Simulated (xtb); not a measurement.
Calculation: GFN2-xTB (xtb).

```
xtb start.xyz --ohess tight --gfn 2 --chrg 0 --uhf 0 --iterations 400

# start.xyz
5

F      1.176150    -0.872531     0.648671
Si    -0.000000    -0.000001     0.000001
F     -1.063712    -0.972857    -0.698202
F     -0.726823     0.851763     1.145270
F      0.614386     0.993626    -1.095740
```

Output:

```
[...]
          ...................................................

 iter      E             dE          RMSdq      gap      omega  full diag
   1    -20.9659069 -0.209659E+02  0.667E-06   11.23       0.0  T
   2    -20.9659069 -0.284217E-13  0.384E-06   11.23   11637.4  T
   3    -20.9659069  0.213163E-13  0.194E-06   11.23   23100.6  T

   *** convergence criteria satisfied after 3 iterations ***

         #    Occupation            Energy/Eh            Energy/eV
      -------------------------------------------------------------
         1        2.0000           -0.9909679             -26.9656
       ...           ...                  ...                  ...
        10        2.0000           -0.5718503             -15.5608
        11        2.0000           -0.5616580             -15.2835
        12        2.0000           -0.5616580             -15.2835
        13        2.0000           -0.5616580             -15.2835
        14        2.0000           -0.5588182             -15.2062
        15        2.0000           -0.5588182             -15.2062
        16        2.0000           -0.5588182             -15.2062 (HOMO)
        17                         -0.1461579              -3.9772 (LUMO)
        18                         -0.1461577              -3.9772
        19                         -0.1461577              -3.9772
        20                          0.0283322               0.7710
        21                          0.0283322               0.7710
       ...                                ...                  ...
        25                          0.9801710              26.6718
      -------------------------------------------------------------
                  HL-Gap            0.4126603 Eh           11.2291 eV
             Fermi-level           -0.3524880 Eh           -9.5917 eV


         :::::::::::::::::::::::::::::::::::::::::::::::::::::
         ::                     SUMMARY                     ::
         :::::::::::::::::::::::::::::::::::::::::::::::::::::
         :: total energy             -20.898083396927 Eh    ::
         :: gradient norm              0.000176028116 Eh/a0 ::
         :: HOMO-LUMO gap             11.229059014755 eV    ::
         ::.................................................::
         :: SCC energy               -20.965906676223 Eh    ::
         :: -> isotropic ES            0.056422916586 Eh    ::
         :: -> anisotropic ES         -0.000045522591 Eh    ::
         :: -> anisotropic XC         -0.006056032509 Eh    ::
         :: -> dispersion             -0.002173248374 Eh    ::
         :: repulsion energy           0.067823279296 Eh    ::
         :: add. restraining           0.000000000000 Eh    ::
         :: total charge               0.000000000000 e     ::
         :::::::::::::::::::::::::::::::::::::::::::::::::::::

           -------------------------------------------------
          |                Numerical Hessian                |
           -------------------------------------------------
step length          :   0.00500
SCC accuracy         :   0.30000
Hessian scale factor :   1.00000
frozen atoms in %    :   0.00000    0
RMS gradient         :   0.00018
estimated CPU  time      0.00 min
estimated wall time      0.00 min

writing file <hessian>.

 projected vibrational frequencies (cm⁻¹)
eigval :       -0.00    -0.00    -0.00     0.00     0.00     0.00
eigval :      169.94   169.94   269.90   269.90   269.90   786.98
eigval :     1018.21  1018.22  1018.22
           -------------------------------------------------
          |                Property Printout                |
           -------------------------------------------------

    * Orbital Energies and Occupations

         #    Occupation            Energy/Eh            Energy/eV
      -------------------------------------------------------------
         1        2.0000           -0.9909680             -26.9656
       ...           ...                  ...                  ...
         4        2.0000           -0.8636898             -23.5022
         5        2.0000           -0.6666276             -18.1399
         6        2.0000           -0.5978278             -16.2677
         7        2.0000           -0.5978278             -16.2677
         8        2.0000           -0.5978278             -16.2677
         9        2.0000           -0.5718503             -15.5608
        10        2.0000           -0.5718503             -15.5608
        11        2.0000           -0.5616580             -15.2835
        12        2.0000           -0.5616580             -15.2835
        13        2.0000           -0.5616580             -15.2835
        14        2.0000           -0.5588183             -15.2062
        15        2.0000           -0.5588182             -15.2062
        16        2.0000           -0.5588182             -15.2062 (HOMO)
        17                         -0.1461579              -3.9772 (LUMO)
        18                         -0.1461577              -3.9772
        19                         -0.1461577              -3.9772
        20                          0.0283322               0.7710
        21                          0.0283322               0.7710
        22                          0.2976465               8.0994
        23                          0.9801709              26.6718
        24                          0.9801710              26.6718
        25                          0.9801710              26.6718
      -------------------------------------------------------------
                  HL-Gap            0.4126603 Eh           11.2291 eV
             Fermi-level           -0.3524881 Eh           -9.5917 eV

     #   Z          covCN         q      C6AA      α(0)
     1   9 F        0.705    -0.190    11.139     3.941
     2  14 Si       2.822     0.758   163.226    28.041
     3   9 F        0.705    -0.190    11.139     3.941
     4   9 F        0.705    -0.190    11.139     3.941
     5   9 F        0.705    -0.190    11.139     3.941

 Mol. C6AA /au·bohr⁶  :        632.799103
 Mol. C8AA /au·bohr⁸  :      24917.262726
 Mol. α(0) /au        :         43.804534

Wiberg/Mayer (AO) data.
largest (>0.10) Wiberg bond orders for each atom

 ---------------------------------------------------------------------------
     #   Z sym  total        # sym  WBO       # sym  WBO       # sym  WBO
 ---------------------------------------------------------------------------
     1   9 F    1.289 --     2 Si   1.152
     2  14 Si   4.607 --     1 F    1.152     3 F    1.152     4 F    1.152
                             5 F    1.152
     3   9 F    1.289 --     2 Si   1.152
     4   9 F    1.289 --     2 Si   1.152
     5   9 F    1.289 --     2 Si   1.152
 ---------------------------------------------------------------------------

Topologies differ in total number of bonds
Writing topology from bond orders to xtbtopo.mol

molecular dipole:
                 x           y           z       tot (Debye)
 q only:       -0.000      -0.000       0.000
   full:       -0.000      -0.000       0.000       0.000
molecular quadrupole (traceless):
                xx          xy          yy          xz          yz          zz
 q only:        0.000       0.000      -0.000      -0.000      -0.000       0.000
  q+dip:        0.000       0.000      -0.000      -0.000      -0.000       0.000
   full:        0.000       0.000      -0.000      -0.000      -0.000       0.000

           -------------------------------------------------
          |                Geometry Summary                 |
           -------------------------------------------------

      molecular mass/u    :      104.0791113
   center of mass at/Å    :        0.0000002      -0.0000000       0.0000000
  moments of inertia/u·Å² :        0.1242108E+03   0.1242108E+03   0.1242109E+03
rotational constants/cm⁻¹ :        0.1357179E+00   0.1357179E+00   0.1357178E+00

 * 4 selected distances

     #   Z          #   Z                                           value/Å
     1   9 F        2  14 Si                                      1.5658020 (min)
     2  14 Si       3   9 F                                       1.5658020
     2  14 Si       4   9 F                                       1.5658020
     2  14 Si       5   9 F                                       1.5658020 (max)

 * 1 distinct bonds (by element types)

   Z      Z             #   av. dist./Å        max./Å        min./Å
   9 F   14 Si          4     1.5658020     1.5658020     1.5658020

           -------------------------------------------------
          |               Frequency Printout                |
           -------------------------------------------------
 projected vibrational frequencies (cm⁻¹)
eigval :       -0.00    -0.00    -0.00     0.00     0.00     0.00
eigval :      169.94   169.94   269.90   269.90   269.90   786.98
eigval :     1018.21  1018.22  1018.22
 reduced masses (amu)
   1: 20.48   2: 19.59   3: 20.10   4: 20.36   5: 19.56   6: 21.25   7: 19.00   8: 19.00
   9: 21.23  10: 21.23  11: 21.23  12: 19.00  13: 23.40  14: 23.40  15: 23.40
 IR intensities (km·mol⁻¹)
   1:  0.00   2:  0.00   3:  0.00   4:  0.00   5:  0.00   6:  0.00   7:  0.00   8:  0.00
   9: 80.84  10: 80.84  11: 80.84  12:  0.00  13:308.01  14:308.01  15:308.01
 Raman intensities (Ä⁴*amu⁻¹)
   1:  0.00   2:  0.00   3:  0.00   4:  0.00   5:  0.00   6:  0.00   7:  0.00   8:  0.00
   9:  0.00  10:  0.00  11:  0.00  12:  0.00  13:  0.00  14:  0.00  15:  0.00
 output can be read by thermo (or use thermo option).
 writing <g98.out> molden fake output.
 recommended (thermochemical) frequency scaling factor: 1.0
           -------------------------------------------------
Molecule has the following symmetry elements: 4*(C3) 3*(C2) 3*(S4) 6*(sigma)
It seems to be the Td point group
          |             Thermodynamic Functions             |
           -------------------------------------------------

td  symmetry found (for desy threshold:  0.10E+00) used in thermo

          ...................................................
          :                      SETUP                      :
          :.................................................:
          :  # frequencies                           9      :
          :  # imaginary freq.                       0      :
          :  linear?                             false      :
          :  only rotor calc.                    false      :
          :  symmetry                               td      :
          :  rotational number                      12      :
          :  scaling factor                  1.0000000      :
          :  rotor cutoff                   50.0000000 cm⁻¹ :
          :  imag. cutoff                  -20.0000000 cm⁻¹ :
          :.................................................:

    mode    ω/cm⁻¹     T·S(HO)/kcal·mol⁻¹    T·S(FR)/kcal·mol⁻¹   T·S(vib)
   ------------------------------------------------------------------------
       1    169.94    -0.72633 ( 99.26%)    -0.69388 (  0.74%)    -0.72609
       2    169.94    -0.72632 ( 99.26%)    -0.69388 (  0.74%)    -0.72608
       3    269.90    -0.47611 ( 99.88%)    -0.55693 (  0.12%)    -0.47620
       4    269.90    -0.47610 ( 99.88%)    -0.55693 (  0.12%)    -0.47620
       5    269.90    -0.47610 ( 99.88%)    -0.55693 (  0.12%)    -0.47620
   ------------------------------------------------------------------------

   temp. (K)  partition function   enthalpy   heat capacity  entropy
                                   cal/mol     cal/K/mol   cal/K/mol   J/K/mol
 298.15  VIB   8.65                 1745.426     10.675     10.141
         ROT  0.881E+04              888.752      2.981     21.033
         INT  0.762E+05             2634.178     13.656     31.174
         TR   0.103E+28             1481.254      4.968     39.819
         TOT                        4115.4323    18.6238    70.9935   297.0367

       T/K    H(0)-H(T)+PV         H(T)/Eh          T*S/Eh         G(T)/Eh
   ------------------------------------------------------------------------
    298.15    0.655836E-02    0.179292E-01    0.337313E-01   -0.158021E-01
   ------------------------------------------------------------------------

         :::::::::::::::::::::::::::::::::::::::::::::::::::::
         ::                  THERMODYNAMIC                  ::
         :::::::::::::::::::::::::::::::::::::::::::::::::::::
         :: total free energy         -20.913885526938 Eh   ::
         ::.................................................::
         :: total energy              -20.898083396927 Eh   ::
         :: zero point energy           0.011370803242 Eh   ::
         :: G(RRHO) w/o ZPVE           -0.027172933253 Eh   ::
         :: G(RRHO) contrib.           -0.015802130011 Eh   ::
         :::::::::::::::::::::::::::::::::::::::::::::::::::::

optimized geometry written to: xtbopt.xyz

           -------------------------------------------------
          | TOTAL ENERGY              -20.898083396927 Eh   |
          | TOTAL ENTHALPY            -20.880154234840 Eh   |
          | TOTAL FREE ENERGY         -20.913885526938 Eh   |
          | GRADIENT NORM               0.000176024904 Eh/α |
          | HOMO-LUMO GAP              11.229058620871 eV   |
           -------------------------------------------------

------------------------------------------------------------------------
```

Cost: very roughly 0.10 core-seconds.
